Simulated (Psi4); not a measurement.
# CCSD(T)/cc-pVDZ run of C2ClF3 (chlorotrifluoroethylene)

What is the energy change on altering one bond length of C2ClF3 (chlorotrifluoroethylene) at CCSD(T)/cc-pVDZ? 

The results are computed with Psi4 1.11.

## 1. The structure to begin with

C2ClF3: 6 atoms, total charge 0, spin state singlet. SMILES: `FC(F)=C(F)Cl`. Geometry: relaxed at PBE0-D4/def2-TZVP.

Bond lengths: F1–C2 1.308 Å, C2–F3 1.307 Å, C2–C4 1.324 Å, C4–F5 1.324 Å, C4–Cl6 1.693 Å. Angles: F1–C2–F3 112.6°, F1–C2–C4 123.3°, F3–C2–C4 124.1°, C2–C4–F5 120.3°, C2–C4–Cl6 123.9°, F5–C4–Cl6 115.8°.

## 2. A single-point energy at CCSD(T)/cc-pVDZ

File input.in:

```
memory 2200 mb

molecule {
  0 1
  F
  C 1 1.308474
  F 2 1.306727 1 112.56842
  C 2 1.324154 3 124.08591 1 179.99759
  F 4 1.324339 2 120.28642 3 -179.99774
  Cl 4 1.6928 2 123.92182 3 -0.00394
  symmetry c1
}

set {
  basis           cc-pVDZ
  puream          true
  e_convergence   1e-09
  d_convergence   1e-08
  scf_type        pk
  num_frozen_docc 10
}

e, wfn = energy('ccsd(t)', return_wfn=True)
```

Started as:

```sh
$ psi4 -i input.in -o input.out -n 1
```

input.out:

```text
[...]
  Running in c1 symmetry.
[...]
  Nuclear repulsion =  295.745219132452348
[...]
  Multiplicity = 1
[...]
  Nalpha       = 28
  Nbeta        = 28
[...]
    Number of basis functions: 88
[...]
   @RHF iter   1:  -833.43584748152853   -2.83577e-01   4.55749e-03 ADIIS/DIIS
[...]
   @RHF iter  12:  -833.50486650958715   -1.13687e-13   6.38988e-09 DIIS
[...]
    Orbital Energies [Eh]
    ---------------------
    Doubly Occupied:
       1A   -104.877644     2A    -26.375409     3A    -26.372169
       4A    -26.354903     5A    -11.452300     6A    -11.406600
       7A    -10.605155     8A     -8.072961     9A     -8.069096
      10A     -8.068888    11A     -1.734613    12A     -1.680088
      13A     -1.668647    14A     -1.204169    15A     -1.065986
      16A     -0.902259    17A     -0.834770    18A     -0.820332
      19A     -0.793611    20A     -0.733117    21A     -0.732313
      22A     -0.711363    23A     -0.709650    24A     -0.684733
      25A     -0.611120    26A     -0.537664    27A     -0.503124
      28A     -0.384302
[...]
  @RHF Final Energy:  -833.50486650958715
   => Energetics <=
    Nuclear Repulsion Energy =            295.7452191324523483
    One-Electron Energy =               -1742.5661986931527281
    Two-Electron Energy =                 613.3161130511132342
    Total Energy =                       -833.5048665095871456
[...]
 Multipole Moments:
 ------------------------------------------------------------------------------------
     Multipole            Electronic (a.u.)      Nuclear  (a.u.)        Total (a.u.)
 ------------------------------------------------------------------------------------
 L = 1.  Multiply by 2.5417464519 to convert [e a0] to [Debye]
 Dipole X            :          0.0000479           -0.0000337            0.0000143
 Dipole Y            :         -0.4306981            0.3110071           -0.1196910
 Dipole Z            :         -0.8495709            1.0201829            0.1706120
 Magnitude           :                                                    0.2084092
[...]
      * MP2 total energy                      = -834.446721618229276
[...]
      * CCSD total energy                     = -834.470823857486835
[...]
      * CCSD(T) total energy                  = -834.495348860417266
[...]
```

Run time: 59 s. Hardware: 1 thread of AMD EPYC 7R43 (Zen 3), shared host; peak memory 0.54 GiB.

## 3. The distorted shape at the same level

File c2clf3.py:

```python
import psi4

psi4.set_memory('2200 MB')
psi4.set_num_threads(1)
psi4.set_output_file('run.log', False)

m = psi4.geometry("""
0 1
F      0.585555    -1.677065     0.217926
C     -0.254195    -0.680415     0.334596
F     -1.340765    -1.013045     0.979776
C     -0.020325     0.529085    -0.150994
F      1.278540     0.821980    -0.890380
Cl    -1.095955     1.828445    -0.008674
symmetry c1
no_reorient
no_com
""")

psi4.set_options({
    'basis': 'cc-pVDZ',
    'reference': 'rhf',
    'puream': True,
    'e_convergence': 1e-09,
    'd_convergence': 1e-08,
    'scf_type': 'pk',
    'num_frozen_docc': 10,
})

e, wfn = psi4.energy("ccsd(t)", molecule=m, return_wfn=True)
print('E =', round(e, 9))
```

Started as:

```sh
$ python c2clf3.py
```

run.log:

```text
[...]
  Running in c1 symmetry.
[...]
  Nuclear repulsion =  288.950452344180349
[...]
  Multiplicity = 1
[...]
  Nalpha       = 28
  Nbeta        = 28
[...]
    Number of basis functions: 88
[...]
   @RHF iter   1:  -833.39188138363943   -5.74308e-01   4.98064e-03 ADIIS/DIIS
[...]
   @RHF iter  13:  -833.47770461540142    3.41061e-13   3.53395e-09 DIIS
[...]
    Orbital Energies [Eh]
    ---------------------
    Doubly Occupied:
       1A   -104.889162     2A    -26.391041     3A    -26.382144
       4A    -26.328015     5A    -11.474647     6A    -11.417369
       7A    -10.615893     8A     -8.083713     9A     -8.079797
      10A     -8.079534    11A     -1.746571    12A     -1.681919
      13A     -1.587229    14A     -1.214268    15A     -1.072762
      16A     -0.906848    17A     -0.838297    18A     -0.801194
      19A     -0.777630    20A     -0.721938    21A     -0.703846
      22A     -0.699378    23A     -0.676664    24A     -0.670215
      25A     -0.620035    26A     -0.550301    27A     -0.508130
      28A     -0.401050
[...]
  @RHF Final Energy:  -833.47770461540142
   => Energetics <=
    Nuclear Repulsion Energy =            288.9504523441803485
    One-Electron Energy =               -1729.0171338110455963
    Two-Electron Energy =                 606.5889768514638263
    Total Energy =                       -833.4777046154014215
[...]
 Multipole Moments:
 ------------------------------------------------------------------------------------
     Multipole            Electronic (a.u.)      Nuclear  (a.u.)        Total (a.u.)
 ------------------------------------------------------------------------------------
 L = 1.  Multiply by 2.5417464519 to convert [e a0] to [Debye]
 Dipole X            :         28.9120599          -29.4199839           -0.5079240
 Dipole Y            :        -25.3106549           25.2513047           -0.0593502
 Dipole Z            :         -6.7575551            7.0298795            0.2723243
 Magnitude           :                                                    0.5793701
[...]
      * MP2 total energy                      = -834.428899138334600
[...]
      * CCSD total energy                     = -834.452324024193899
[...]
      * CCSD(T) total energy                  = -834.478366977112501
```

The script printed:

```text
E = -834.478366977
```

Run time: 58 s. Hardware: 1 thread of AMD EPYC 7R43 (Zen 3), shared host; peak memory 0.59 GiB.

## 4. Outcome

Level: CCSD(T)/cc-pVDZ, 10 core orbitals frozen.

| quantity | value |
| --- | --- |
| first shape: total energy | -834.49535 Eh |
| first shape: HOMO energy (Hartree–Fock orbitals) | -10.46 eV |
| first shape: LUMO energy (Hartree–Fock orbitals) | 4.67 eV |
| first shape: HOMO–LUMO gap (Hartree–Fock orbitals) | 15.13 eV |
| first shape: correlation energy (10 core orbitals frozen) | -990.5 mEh |
| first shape: (T) correction | -24.53 mEh |
| first shape: T1 diagnostic | 0.012 |
| distorted shape: total energy | -834.47837 Eh |
| distorted shape: HOMO energy (Hartree–Fock orbitals) | -10.91 eV |
| distorted shape: LUMO energy (Hartree–Fock orbitals) | 4.21 eV |
| distorted shape: HOMO–LUMO gap (Hartree–Fock orbitals) | 15.12 eV |
| distorted shape: correlation energy (10 core orbitals frozen) | -1000.7 mEh |
| distorted shape: (T) correction | -26.04 mEh |
| distorted shape: T1 diagnostic | 0.013 |
| energy change with the C4–F5 bond stretched from 1.324 to 1.523 Å | 0.462 eV |

In words: With the C4–F5 bond stretched from 1.324 to 1.523 Å the energy rises by 0.46 eV (44.6 kJ/mol). The first shape isn't relaxed at this level, so the change isn't measured from a minimum. The triples (first shape) make up 2.5 % of the correlation energy. The triples (distorted shape) make up 2.6 % of the correlation energy.
